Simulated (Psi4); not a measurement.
# Si2H5Cl (SMILES [SiH3][SiH2]Cl): revPBE/cc-pVDZ, part 2 of 2

Psi4 1.11.

## Step 3: The distorted shape, same level

The input, input.json:

```json
{
 "schema_name": "qcschema_input",
 "schema_version": 1,
 "molecule": {
  "schema_name": "qcschema_molecule",
  "schema_version": 2,
  "symbols": ["Si", "Si", "Cl", "H", "H", "H", "H", "H"],
  "geometry": [-1.16067168, 1.86028608, -1.0680014, 1.25798879, -1.5801493, 0.28542045, 4.76947788, -0.28398615, 1.38543003, -3.7051879, 0.96890227, -1.86678863, 0.10960223, 3.10542662, -3.24061952, -1.44035114, 3.70069035, 1.03412994, -0.07899055, -3.06664756, 2.81833754, 1.64311498, -3.45494659, -1.76644417],
  "molecular_charge": 0,
  "molecular_multiplicity": 1,
  "fix_symmetry": "c1"
 },
 "driver": "gradient",
 "model": {
  "method": "revpbe",
  "basis": "cc-pVDZ"
 },
 "keywords": {
  "puream": true,
  "e_convergence": 1e-09,
  "d_convergence": 1e-08,
  "scf_type": "pk",
  "dft_radial_points": 99,
  "dft_spherical_points": 590,
  "scf_properties": ["LOWDIN_CHARGES", "MAYER_INDICES", "DIPOLE"]
 }
}
```

Command:

```bash
$ psi4 --qcschema input.json -n 1 --memory 2200MB
```

stdout:

```text
Psi4 1.11 release

gradient() will perform analytic gradient computation.

   => Loading Basis Set <=

    Name: CC-PVDZ
    Role: ORBITAL
    Keyword: BASIS

         ---------------------------------------------------------
                                   SCF
                              RKS Reference
                        1 Threads,   2098 MiB Core
         ---------------------------------------------------------

  ==> Geometry <==

    Molecular point group: c1
    Full point group: C1

    Geometry (in Bohr), charge = 0, multiplicity = 1:

       Center              X                  Y                   Z               Mass
    ------------   -----------------  -----------------  -----------------  -----------------
         SI          -2.890597234677     1.868936087401    -1.312970273326    27.976926534650
         SI          -0.471936764677    -1.571499292599     0.040451576674    27.976926534650
         CL           3.039552325323    -0.275336142599     1.140461156674    34.968852682000
         H           -5.435113454677     0.977552277401    -2.111757503326     1.007825032230
         H           -1.620323324677     3.114076627401    -3.485588393326     1.007825032230
         H           -3.170276694677     3.709340357401     0.789161066674     1.007825032230
         H           -1.808916104677    -3.057997552599     2.573368666674     1.007825032230
         H           -0.086810574677    -3.446296582599    -2.011413043326     1.007825032230

  Running in c1 symmetry.

  Rotational constants: A =      0.35213  B =      0.07543  C =      0.06519 [cm^-1]
  Rotational constants: A =  10556.68163  B =   2261.40841  C =   1954.25188 [MHz]
  Nuclear repulsion =  190.542387099700193

  Charge       = 0
  Multiplicity = 1
  Electrons    = 50
  Nalpha       = 25
  Nbeta        = 25

  ==> Algorithm <==

  SCF Algorithm Type is PK.
  DIIS enabled.
  MOM disabled.
  Fractional occupation disabled.
  Guess Type is SAD.
  Energy threshold   = 1.00e-09
  Density threshold  = 1.00e-08
  Integral threshold = 1.00e-12

  ==> Primary Basis <==

  Basis Set: CC-PVDZ
    Blend: CC-PVDZ
    Number of shells: 39
    Number of basis functions: 79
    Number of Cartesian functions: 82
    Spherical Harmonics?: true
    Max angular momentum: 2

  ==> DFT Potential <==

   => LibXC <=

    Version 7.1.2

   => Composite Functional: REVPBE <=

    revPBE GGA Exchange-Correlation Functional

    Deriv               =              1
    GGA                 =           TRUE
    Meta                =          FALSE

    Exchange Hybrid     =          FALSE
    MP2 Hybrid          =          FALSE

   => Exchange Functionals <=

    1.0000   XC_GGA_X_PBE_R

   => Correlation Functionals <=

    1.0000     XC_GGA_C_PBE

   => LibXC Density Thresholds  <==

    XC_GGA_C_PBE:  1.00E-12
    XC_GGA_X_PBE_R:  1.00E-15

   => Molecular Quadrature <=

    Radial Scheme          =       TREUTLER
    Pruning Scheme         =           NONE
    Nuclear Scheme         =       TREUTLER

    Blocking Scheme        =         OCTREE
    BS radius alpha        =              1
    Pruning alpha          =              1
    Radial Points          =             99
    Spherical Points       =            590
    Total Points           =         441375
    Total Blocks           =           3167
    Max Points             =            256
    Max Functions          =             79
    Weights Tolerance      =       1.00E-15

  ==> Integral Setup <==

  Using in-core PK algorithm.
   Calculation information:
      Number of atoms:                   8
      Number of AO shells:              39
      Number of primitives:            175
      Number of atomic orbitals:        82
      Number of basis functions:        79

      Integral cutoff                 1.00e-12
      Number of threads:                 1

  Performing in-core PK
  Using 9988760 doubles for integral storage.
  We computed 292277 shell quartets total.
  Whereas there are 304590 unique shell quartets.

  ==> DiskJK: Disk-Based J/K Matrices <==

    J tasked:                  Yes
    K tasked:                   No
    wK tasked:                  No
    Memory [MiB]:              705
    Schwarz Cutoff:          1E-12

  Cached 100.0% of DFT collocation blocks in 0.848 [GiB].

  Minimum eigenvalue in the overlap matrix is 7.0930729807E-03.
  Reciprocal condition number of the overlap matrix is 1.7369353588E-03.
    Using symmetric orthogonalization.

  ==> Pre-Iterations <==

  SCF Guess: Superposition of Atomic Densities via on-the-fly atomic UHF (no occupation information).

   -------------------------
    Irrep   Nso     Nmo
   -------------------------
     A         79      79
   -------------------------
    Total      79      79
   -------------------------

  ==> Iterations <==

                        Total Energy        Delta E     RMS |[F,P]|

   @RKS iter SAD: -1041.67822971084956   -1.04168e+03   0.00000e+00
   @RKS iter   1: -1041.92998994441155   -2.51760e-01   3.78736e-03 ADIIS/DIIS
   @RKS iter   2: -1041.95183426228300   -2.18443e-02   3.32960e-03 ADIIS/DIIS
   @RKS iter   3: -1042.00208930592635   -5.02550e-02   7.16627e-04 ADIIS/DIIS
   @RKS iter   4: -1042.00454027568298   -2.45097e-03   1.63656e-04 ADIIS/DIIS
   @RKS iter   5: -1042.00465383625010   -1.13561e-04   3.47527e-05 DIIS
   @RKS iter   6: -1042.00465931830468   -5.48205e-06   1.09743e-05 DIIS
   @RKS iter   7: -1042.00465992819659   -6.09892e-07   2.13732e-06 DIIS
   @RKS iter   8: -1042.00465995234094   -2.41444e-08   5.50250e-07 DIIS
   @RKS iter   9: -1042.00465995371837   -1.37743e-09   1.50326e-07 DIIS
   @RKS iter  10: -1042.00465995382092   -1.02546e-10   1.93163e-08 DIIS
   @RKS iter  11: -1042.00465995382319   -2.27374e-12   5.40671e-09 DIIS
  Energy and wave function converged.

  ==> Post-Iterations <==

   Electrons on quadrature grid:
      Ntotal   =   49.9999999486 ; deviation = -5.137e-08

    Orbital Energies [Eh]
    ---------------------

    Doubly Occupied:

       1A   -100.686554     2A    -65.488198     3A    -65.444965
       4A     -9.176335     5A     -6.992700     6A     -6.985133
       7A     -6.985024     8A     -5.106353     9A     -5.070999
      10A     -3.514895    11A     -3.511167    12A     -3.510503
      13A     -3.476708    14A     -3.476255    15A     -3.476138
      16A     -0.755424    17A     -0.517890    18A     -0.458160
      19A     -0.354314    20A     -0.337083    21A     -0.321537
      22A     -0.314568    23A     -0.311131    24A     -0.271983
      25A     -0.254849

    Virtual:

      26A     -0.041536    27A     -0.028190    28A     -0.007098
      29A      0.017267    30A      0.034627    31A      0.037419
      32A      0.052429    33A      0.188780    34A      0.221268
      35A      0.227858    36A      0.236318    37A      0.242083
      38A      0.247134    39A      0.261259    40A      0.275142
      41A      0.309132    42A      0.387281    43A      0.394642
      44A      0.398741    45A      0.409429    46A      0.417101
      47A      0.443211    48A      0.459029    49A      0.479061
      50A      0.537023    51A      0.560189    52A      0.571116
      53A      0.610610    54A      0.641202    55A      0.681566
      56A      0.703877    57A      0.741373    58A      0.771007
      59A      0.773255    60A      0.817498    61A      0.831642
      62A      0.853099    63A      0.856942    64A      1.158565
      65A      1.185960    66A      1.253044    67A      1.302898
      68A      1.306423    69A      1.374781    70A      1.429819
      71A      1.442571    72A      1.484303    73A      1.566955
      74A      1.571615    75A      1.698698    76A      1.781811
      77A      1.850159    78A      1.914807    79A      1.949929

    Final Occupation by Irrep:
              A
    DOCC [    25 ]
    NA   [    25 ]
    NB   [    25 ]

  @RKS Final Energy: -1042.00465995382319

   => Energetics <=

    Nuclear Repulsion Energy =            190.5423870997001927
    One-Electron Energy =               -1820.4136748977525713
    Two-Electron Energy =                 659.5612193101331968
    DFT Exchange-Correlation Energy =     -71.6945914659040113
    Empirical Dispersion Energy =           0.0000000000000000
    VV10 Nonlocal Energy =                  0.0000000000000000
    Total Energy =                      -1042.0046599538231931

Computation Completed

Properties will be evaluated at   0.000000,   0.000000,   0.000000 [a0]

Properties computed using the SCF density matrix

 Multipole Moments:

 ------------------------------------------------------------------------------------
     Multipole            Electronic (a.u.)      Nuclear  (a.u.)        Total (a.u.)
 ------------------------------------------------------------------------------------

 L = 1.  Multiply by 2.5417464519 to convert [e a0] to [Debye]
 Dipole X            :          7.0768239           -7.5245266           -0.4477027
 Dipole Y            :         -0.7846145            0.7800758           -0.0045386
 Dipole Z            :          2.4102277           -2.6736513           -0.2634236
 Magnitude           :                                                    0.5194712

 ------------------------------------------------------------------------------------
  Lowdin Charges: (a.u.)
   Center  Symbol    Alpha    Beta     Spin     Total
       1    SI     6.91958  6.91958  0.00000  0.16085
       2    SI     6.94444  6.94444  0.00000  0.11113
       3    CL     8.50836  8.50836  0.00000 -0.01672
       4     H     0.52503  0.52503  0.00000 -0.05005
       5     H     0.52334  0.52334  0.00000 -0.04667
       6     H     0.52305  0.52305  0.00000 -0.04609
       7     H     0.52752  0.52752  0.00000 -0.05503
       8     H     0.52870  0.52870  0.00000 -0.05741

  Total alpha = 25.00000, Total beta = 25.00000, Total charge =  0.00000

  Mayer Bond Indices:

  Irrep: 1 Size: 8 x 8

                 1                   2                   3                   4                   5

    1     0.00000000000000     0.95553119405741     0.03011766612561     0.93522994806648     0.94154348949065
    2     0.95553119405741     0.00000000000000     1.11418244678202     0.01420254831326     0.01230852354117
    3     0.03011766612561     1.11418244678202     0.00000000000000     0.01083882576057     0.00035593339417
    4     0.93522994806648     0.01420254831326     0.01083882576057     0.00000000000000     0.00456700086362
    5     0.94154348949065     0.01230852354117     0.00035593339417     0.00456700086362     0.00000000000000
    6     0.94496032067059     0.01269767369083     0.00034437253583     0.00444383874472     0.00478775340220
    7     0.02156792207684     0.90576613575732     0.02379935840137     0.00035489894016     0.00918168865170
    8     0.01598268941232     0.91254546963129     0.01194054888891     0.00034229489985     0.00001903973211

                 6                   7                   8

    1     0.94496032067059     0.02156792207684     0.01598268941232
    2     0.01269767369083     0.90576613575732     0.91254546963129
    3     0.00034437253583     0.02379935840137     0.01194054888891
    4     0.00444383874472     0.00035489894016     0.00034229489985
    5     0.00478775340220     0.00918168865170     0.00001903973211
    6     0.00000000000000     0.00002811631100     0.00662945118938
    7     0.00002811631100     0.00000000000000     0.01087855414221
    8     0.00662945118938     0.01087855414221     0.00000000000000

  Atomic Valences:

 #  #
 Irrep: 1
      1:    3.844933229899898
      2:    3.927233991773300
      3:    1.191579151888482
      4:    0.969979355588659
      5:    0.972763429075615
      6:    0.973891526544552
      7:    0.971576674280601
      8:    0.958338047896053

	total time  =         37 seconds =       0.62 minutes

         ------------------------------------------------------------
                                   SCF GRAD
         ------------------------------------------------------------

  ==> Geometry <==

    Molecular point group: c1
    Full point group: C1

    Geometry (in Bohr), charge = 0, multiplicity = 1:

       Center              X                  Y                   Z               Mass
    ------------   -----------------  -----------------  -----------------  -----------------
         SI          -2.890597234677     1.868936087401    -1.312970273326    27.976926534650
         SI          -0.471936764677    -1.571499292599     0.040451576674    27.976926534650
         CL           3.039552325323    -0.275336142599     1.140461156674    34.968852682000
         H           -5.435113454677     0.977552277401    -2.111757503326     1.007825032230
         H           -1.620323324677     3.114076627401    -3.485588393326     1.007825032230
         H           -3.170276694677     3.709340357401     0.789161066674     1.007825032230
         H           -1.808916104677    -3.057997552599     2.573368666674     1.007825032230
         H           -0.086810574677    -3.446296582599    -2.011413043326     1.007825032230

  Nuclear repulsion =  190.542387099700193

  ==> Basis Set <==

  Basis Set: CC-PVDZ
    Blend: CC-PVDZ
    Number of shells: 39
    Number of basis functions: 79
    Number of Cartesian functions: 82
    Spherical Harmonics?: true
    Max angular momentum: 2

  ==> DirectJKGrad: Integral-Direct SCF Gradients <==

    Gradient:                    1
    J tasked:                  Yes
    K tasked:                   No
    wK tasked:                  No
    Integrals threads:           1
    Schwarz Cutoff:          1E-12

  ==> DFT Potential <==

   => LibXC <=

    Version 7.1.2

   => Composite Functional: REVPBE <=

    revPBE GGA Exchange-Correlation Functional

    Deriv               =              1
    GGA                 =           TRUE
    Meta                =          FALSE

    Exchange Hybrid     =          FALSE
    MP2 Hybrid          =          FALSE

   => Exchange Functionals <=

    1.0000   XC_GGA_X_PBE_R

   => Correlation Functionals <=

    1.0000     XC_GGA_C_PBE

   => LibXC Density Thresholds  <==

    XC_GGA_C_PBE:  1.00E-12
    XC_GGA_X_PBE_R:  1.00E-15

   => Molecular Quadrature <=

    Radial Scheme          =       TREUTLER
    Pruning Scheme         =           NONE
    Nuclear Scheme         =       TREUTLER

    Blocking Scheme        =         OCTREE
    BS radius alpha        =              1
    Pruning alpha          =              1
    Radial Points          =             99
    Spherical Points       =            590
    Total Points           =         441375
    Total Blocks           =           3167
    Max Points             =            256
    Max Functions          =             79
    Weights Tolerance      =       1.00E-15

  -Total Gradient:
     Atom            X                  Y                   Z
    ------   -----------------  -----------------  -----------------
       1        0.000176904650     0.001664131774    -0.001520992868
       2        0.029754928667     0.022203125319    -0.034205464396
       3       -0.016633941957    -0.005480039185    -0.005413179672
       4        0.007296310171     0.002508431608     0.002387493153
       5       -0.003842930549    -0.003528966841     0.006396344339
       6        0.000803945665    -0.005323951229    -0.005910696678
       7       -0.016695990196    -0.018720328550     0.032973222088
       8       -0.000857262200     0.006679978331     0.005293146201

	total time  =         58 seconds =       0.97 minutes

    Psi4 run time: 0:01:35.34
```

The result, in JSON:

```text
{
 "driver": "gradient",
 "model": {
  "method": "revpbe",
  "basis": "cc-pVDZ"
 },
 "success": true,
 "return_result": [0.00017690465049842279, 0.0016641317744975348, -0.0015209928682016465, 0.02975492866687572, 0.02220312531858161, -0.03420546439552677, -0.016633941957195975, -0.005480039184742089, -0.0054131796722863695, 0.007296310170555292, 0.0025084316079854174, 0.002387493152519002, -0.003842930548694362, -0.0035289668410505015, 0.006396344338759158, 0.0008039456646913232, -0.005323951228576276, -0.005910696677771374, -0.01669599019587601, -0.018720328549850368, 0.03297322208825748, -0.0008572622002402212, 0.00667997833073955, 0.00529314620087315],
 "properties": {
  "calcinfo_nbasis": 79,
  "calcinfo_nmo": 79,
  "calcinfo_nalpha": 25,
  "calcinfo_nbeta": 25,
  "calcinfo_natom": 8,
  "nuclear_repulsion_energy": 190.5423870997002,
  "return_energy": -1042.0046599538232,
  "return_gradient": [0.00017690465049842279, 0.0016641317744975348, -0.0015209928682016465, 0.02975492866687572, 0.02220312531858161, -0.03420546439552677, -0.016633941957195975, -0.005480039184742089, -0.0054131796722863695, 0.007296310170555292, 0.0025084316079854174, 0.002387493152519002, -0.003842930548694362, -0.0035289668410505015, 0.006396344338759158, 0.0008039456646913232, -0.005323951228576276, -0.005910696677771374, -0.01669599019587601, -0.018720328549850368, 0.03297322208825748, -0.0008572622002402212, 0.00667997833073955, 0.00529314620087315],
  "scf_one_electron_energy": -1820.4136748977526,
  "scf_two_electron_energy": 659.5612193101332,
  "scf_xc_energy": -71.69459146590401,
  "scf_dipole_moment": [-0.4477027423416091, -0.0045386322507235954, -0.26342357450817255],
  "scf_total_energy": -1042.0046599538232,
  "scf_total_gradient": [0.00017690465049842279, 0.0016641317744975348, -0.0015209928682016465, 0.02975492866687572, 0.02220312531858161, -0.03420546439552677, -0.016633941957195975, -0.005480039184742089, -0.0054131796722863695, 0.007296310170555292, 0.0025084316079854174, 0.002387493152519002, -0.003842930548694362, -0.0035289668410505015, 0.006396344338759158, 0.0008039456646913232, -0.005323951228576276, -0.005910696677771374, -0.01669599019587601, -0.018720328549850368, 0.03297322208825748, -0.0008572622002402212, 0.00667997833073955, 0.00529314620087315],
  "scf_iterations": 11
 }
}
```

It took 98 s on 1 thread of Intel Xeon Platinum 8259CL at 2.50GHz (Skylake/Cascade Lake), shared host; peak memory 1.3 GiB.

## Step 4: Results

The summary covers parts 1 to 2.

At revPBE/cc-pVDZ:

```
                                                          quantity           value
                                         first shape: total energy  -1042.01332 Eh
                                        first shape: dipole moment          1.35 D
                                          first shape: HOMO energy        -6.92 eV
                                          first shape: LUMO energy        -1.10 eV
                                        first shape: HOMO–LUMO gap         5.81 eV
                             first shape: largest force on an atom      1.004 eV/Å
                                     distorted shape: total energy  -1042.00466 Eh
                                    distorted shape: dipole moment          1.32 D
                                      distorted shape: HOMO energy        -6.93 eV
                                      distorted shape: LUMO energy        -1.13 eV
                                    distorted shape: HOMO–LUMO gap         5.80 eV
                         distorted shape: largest force on an atom      2.596 eV/Å
energy change with the Si2–H7 bond stretched from 1.485 to 1.708 Å        0.236 eV
```

In words: With the Si2–H7 bond stretched from 1.485 to 1.708 Å the energy rises by 0.24 eV (5.4 kcal/mol). The first shape isn't relaxed at this level, so the change isn't measured from a minimum. The largest force (first shape) is 1.00 eV/Å: the shape isn't a stationary point for this species at this level.
